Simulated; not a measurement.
**Molecular dynamics of BFH₃N**

input.yaml

```yaml
crystal:
  periodic: [false, false, false]
  atoms:
    - { symbol: B, position_ang: [0.111831, 0.031987, 0.018238] }
    - { symbol: F, position_ang: [-0.044049, -0.65435, 1.11146] }
    - { symbol: "N", position_ang: [1.270272, 0.033084, -0.752719] }
    - { symbol: H, position_ang: [1.96065, -0.379053, -0.128194] }
    - { symbol: H, position_ang: [1.313214, 0.148397, -1.764393] }
    - { symbol: H, position_ang: [-0.862068, 0.551131, -0.444247] }
basis:
  gaussian: { orbitals: cc-pVDZ }
hamiltonian:
  xc: pbe
md:
  timestep: 0.25
  n_steps: 250
  ensemble: nvt_nose_hoover
  temperature: 1000.0
  initial_velocities: maxwell_boltzmann
  seed: 562766
  nose_hoover: { tau: 100.0, chain_length: 5 }
```

Command:

```bash
$ dft run input.yaml --threads 1 --pin off --max-ram 2048MiB --backend cpu --events-out ev --progress --plain --runs-dir out
```

It goes on from the last frame of an earlier run, with new velocities.

Output, in part (one step line in 5, the closing report, with atoms numbered from 0):

```
md step     0: t =     0.00 fs  T =  1000.0 K  F+E_penalty+E_count = -4928.65252607 eV  E_kin = 0.517040 eV  conserved = -4928.13548607 eV  (24 SCF iters)
md step     5: t =     1.25 fs  T =   821.9 K  F+E_penalty+E_count = -4928.56009023 eV  E_kin = 0.424967 eV  conserved = -4928.13512603 eV  (27 SCF iters)
md step    10: t =     2.50 fs  T =   603.4 K  F+E_penalty+E_count = -4928.44669740 eV  E_kin = 0.311973 eV  conserved = -4928.13474893 eV  (29 SCF iters)
md step    15: t =     3.75 fs  T =   604.1 K  F+E_penalty+E_count = -4928.44708403 eV  E_kin = 0.312339 eV  conserved = -4928.13482401 eV  (29 SCF iters)
md step    20: t =     5.00 fs  T =   775.3 K  F+E_penalty+E_count = -4928.53588789 eV  E_kin = 0.400844 eV  conserved = -4928.13523087 eV  (28 SCF iters)
md step    25: t =     6.25 fs  T =   855.3 K  F+E_penalty+E_count = -4928.57719215 eV  E_kin = 0.442239 eV  conserved = -4928.13530053 eV  (28 SCF iters)
md step    30: t =     7.50 fs  T =   826.2 K  F+E_penalty+E_count = -4928.56146022 eV  E_kin = 0.427197 eV  conserved = -4928.13479323 eV  (28 SCF iters)
md step    35: t =     8.75 fs  T =   977.3 K  F+E_penalty+E_count = -4928.63954913 eV  E_kin = 0.505290 eV  conserved = -4928.13500431 eV  (25 SCF iters)
md step    40: t =    10.00 fs  T =  1199.0 K  F+E_penalty+E_count = -4928.75428498 eV  E_kin = 0.619957 eV  conserved = -4928.13534352 eV  (27 SCF iters)
md step    45: t =    11.25 fs  T =  1276.8 K  F+E_penalty+E_count = -4928.79396669 eV  E_kin = 0.660133 eV  conserved = -4928.13511969 eV  (28 SCF iters)
md step    50: t =    12.50 fs  T =  1319.0 K  F+E_penalty+E_count = -4928.81551840 eV  E_kin = 0.681970 eV  conserved = -4928.13505818 eV  (28 SCF iters)
md step    55: t =    13.75 fs  T =  1366.5 K  F+E_penalty+E_count = -4928.84012200 eV  E_kin = 0.706535 eV  conserved = -4928.13525971 eV  (28 SCF iters)
md step    60: t =    15.00 fs  T =  1271.8 K  F+E_penalty+E_count = -4928.79128257 eV  E_kin = 0.657592 eV  conserved = -4928.13544992 eV  (30 SCF iters)
md step    65: t =    16.25 fs  T =   919.6 K  F+E_penalty+E_count = -4928.60877614 eV  E_kin = 0.475483 eV  conserved = -4928.13508000 eV  (29 SCF iters)
md step    70: t =    17.50 fs  T =   572.7 K  F+E_penalty+E_count = -4928.42880663 eV  E_kin = 0.296127 eV  conserved = -4928.13449188 eV  (30 SCF iters)
md step    75: t =    18.75 fs  T =   586.4 K  F+E_penalty+E_count = -4928.43613555 eV  E_kin = 0.303192 eV  conserved = -4928.13481204 eV  (30 SCF iters)
md step    80: t =    20.00 fs  T =   790.7 K  F+E_penalty+E_count = -4928.54195615 eV  E_kin = 0.408838 eV  conserved = -4928.13510096 eV  (28 SCF iters)
md step    85: t =    21.25 fs  T =   975.0 K  F+E_penalty+E_count = -4928.63696927 eV  E_kin = 0.504115 eV  conserved = -4928.13501514 eV  (29 SCF iters)
md step    90: t =    22.50 fs  T =  1176.6 K  F+E_penalty+E_count = -4928.74091446 eV  E_kin = 0.608327 eV  conserved = -4928.13496698 eV  (25 SCF iters)
md step    95: t =    23.75 fs  T =  1428.5 K  F+E_penalty+E_count = -4928.87111421 eV  E_kin = 0.738568 eV  conserved = -4928.13515345 eV  (28 SCF iters)
md step   100: t =    25.00 fs  T =  1597.2 K  F+E_penalty+E_count = -4928.95851210 eV  E_kin = 0.825807 eV  conserved = -4928.13547670 eV  (28 SCF iters)
md step   105: t =    26.25 fs  T =  1485.2 K  F+E_penalty+E_count = -4928.90045616 eV  E_kin = 0.767898 eV  conserved = -4928.13535659 eV  (27 SCF iters)
md step   110: t =    27.50 fs  T =  1161.3 K  F+E_penalty+E_count = -4928.73283798 eV  E_kin = 0.600461 eV  conserved = -4928.13509740 eV  (28 SCF iters)
md step   115: t =    28.75 fs  T =   785.7 K  F+E_penalty+E_count = -4928.53868481 eV  E_kin = 0.406264 eV  conserved = -4928.13505839 eV  (27 SCF iters)
md step   120: t =    30.00 fs  T =   413.3 K  F+E_penalty+E_count = -4928.34585567 eV  E_kin = 0.213671 eV  conserved = -4928.13478927 eV  (28 SCF iters)
md step   125: t =    31.25 fs  T =   218.0 K  F+E_penalty+E_count = -4928.24464127 eV  E_kin = 0.112697 eV  conserved = -4928.13455913 eV  (28 SCF iters)
md step   130: t =    32.50 fs  T =   353.8 K  F+E_penalty+E_count = -4928.31494747 eV  E_kin = 0.182937 eV  conserved = -4928.13466971 eV  (27 SCF iters)
md step   135: t =    33.75 fs  T =   738.9 K  F+E_penalty+E_count = -4928.51427987 eV  E_kin = 0.382017 eV  conserved = -4928.13506659 eV  (28 SCF iters)
md step   140: t =    35.00 fs  T =  1095.5 K  F+E_penalty+E_count = -4928.69868154 eV  E_kin = 0.566440 eV  conserved = -4928.13533360 eV  (28 SCF iters)
md step   145: t =    36.25 fs  T =  1249.1 K  F+E_penalty+E_count = -4928.77751399 eV  E_kin = 0.645857 eV  conserved = -4928.13510275 eV  (28 SCF iters)
md step   150: t =    37.50 fs  T =  1328.6 K  F+E_penalty+E_count = -4928.81817909 eV  E_kin = 0.686954 eV  conserved = -4928.13500576 eV  (28 SCF iters)
md step   155: t =    38.75 fs  T =  1389.3 K  F+E_penalty+E_count = -4928.84950857 eV  E_kin = 0.718314 eV  conserved = -4928.13525957 eV  (27 SCF iters)
md step   160: t =    40.00 fs  T =  1286.7 K  F+E_penalty+E_count = -4928.79617715 eV  E_kin = 0.665267 eV  conserved = -4928.13517714 eV  (28 SCF iters)
md step   165: t =    41.25 fs  T =  1062.3 K  F+E_penalty+E_count = -4928.67975674 eV  E_kin = 0.549235 eV  conserved = -4928.13491272 eV  (25 SCF iters)
md step   170: t =    42.50 fs  T =   890.8 K  F+E_penalty+E_count = -4928.59093708 eV  E_kin = 0.460603 eV  conserved = -4928.13481614 eV  (29 SCF iters)
md step   175: t =    43.75 fs  T =   842.1 K  F+E_penalty+E_count = -4928.56572057 eV  E_kin = 0.435388 eV  conserved = -4928.13491062 eV  (30 SCF iters)
md step   180: t =    45.00 fs  T =   856.2 K  F+E_penalty+E_count = -4928.57294474 eV  E_kin = 0.442693 eV  conserved = -4928.13494511 eV  (30 SCF iters)
md step   185: t =    46.25 fs  T =   899.5 K  F+E_penalty+E_count = -4928.59517239 eV  E_kin = 0.465087 eV  conserved = -4928.13491888 eV  (30 SCF iters)
md step   190: t =    47.50 fs  T =   958.8 K  F+E_penalty+E_count = -4928.62589643 eV  E_kin = 0.495755 eV  conserved = -4928.13514055 eV  (30 SCF iters)
md step   195: t =    48.75 fs  T =   913.0 K  F+E_penalty+E_count = -4928.60198542 eV  E_kin = 0.472036 eV  conserved = -4928.13512478 eV  (30 SCF iters)
md step   200: t =    50.00 fs  T =   793.1 K  F+E_penalty+E_count = -4928.53953303 eV  E_kin = 0.410087 eV  conserved = -4928.13479384 eV  (29 SCF iters)
md step   205: t =    51.25 fs  T =   819.0 K  F+E_penalty+E_count = -4928.55262080 eV  E_kin = 0.423438 eV  conserved = -4928.13471619 eV  (29 SCF iters)
md step   210: t =    52.50 fs  T =  1046.5 K  F+E_penalty+E_count = -4928.67029152 eV  E_kin = 0.541082 eV  conserved = -4928.13498710 eV  (28 SCF iters)
md step   215: t =    53.75 fs  T =  1291.8 K  F+E_penalty+E_count = -4928.79707140 eV  E_kin = 0.667930 eV  conserved = -4928.13522188 eV  (28 SCF iters)
md step   220: t =    55.00 fs  T =  1399.3 K  F+E_penalty+E_count = -4928.85221233 eV  E_kin = 0.723497 eV  conserved = -4928.13508615 eV  (27 SCF iters)
md step   225: t =    56.25 fs  T =  1436.1 K  F+E_penalty+E_count = -4928.87099593 eV  E_kin = 0.742502 eV  conserved = -4928.13508086 eV  (28 SCF iters)
md step   230: t =    57.50 fs  T =  1394.4 K  F+E_penalty+E_count = -4928.84961909 eV  E_kin = 0.720970 eV  conserved = -4928.13535612 eV  (28 SCF iters)
md step   235: t =    58.75 fs  T =  1125.4 K  F+E_penalty+E_count = -4928.71031987 eV  E_kin = 0.581853 eV  conserved = -4928.13520557 eV  (28 SCF iters)
md step   240: t =    60.00 fs  T =   724.6 K  F+E_penalty+E_count = -4928.50279738 eV  E_kin = 0.374654 eV  conserved = -4928.13488727 eV  (28 SCF iters)
md step   245: t =    61.25 fs  T =   417.2 K  F+E_penalty+E_count = -4928.34366931 eV  E_kin = 0.215688 eV  conserved = -4928.13475045 eV  (28 SCF iters)
md step   250: t =    62.50 fs  T =   311.1 K  F+E_penalty+E_count = -4928.28881732 eV  E_kin = 0.160830 eV  conserved = -4928.13480509 eV  (24 SCF iters)
Total energy: -4928.28884574 eV, -181.1112745668 hartree
Atom 0 at     0.107583     0.004620     0.013237 Å, force    -0.422389     2.212340    -2.945905 eV/Å
Atom 1 at    -0.039469    -0.641797     1.088856 Å, force    -0.186137    -2.330947     4.217641 eV/Å
Atom 2 at     1.260713     0.001242    -0.732066 Å, force     0.803049    -0.500932     0.728535 eV/Å
Atom 3 at     2.067852    -0.157352    -0.090194 Å, force     0.254492    -0.246071    -1.828176 eV/Å
Atom 4 at     1.148176     0.225981    -1.725835 Å, force     1.241994     0.277170     0.438108 eV/Å
Atom 5 at    -0.712183     0.751224    -0.328127 Å, force    -1.691008     0.588440    -0.610204 eV/Å
Dipole moment:     0.330718     0.052451    -0.241021 e Å
```

The run went to its last step. The conserved energy stayed within 0.17 meV per atom of its start (net change 0.11 meV per atom), so the integration is sound. A run of 0.062 ps of so small a system gives no equilibrium averages.

The same pairs are bonded in the first frame and the last. Pairs count as bonded within 1.25 times the sum of covalent radii (0.12 Å more for H–H).

Last frame:

```xyz
6
Properties=species:S:1:pos:R:3
B 0.108 0.005 0.013
F -0.040 -0.642 1.089
N 1.261 0.001 -0.732
H 2.068 -0.157 -0.090
H 1.148 0.226 -1.726
H -0.712 0.751 -0.328
```

The run took 6.4 min on 1 thread of Arm Neoverse N1 (shared host), peak memory 0.089 GiB.
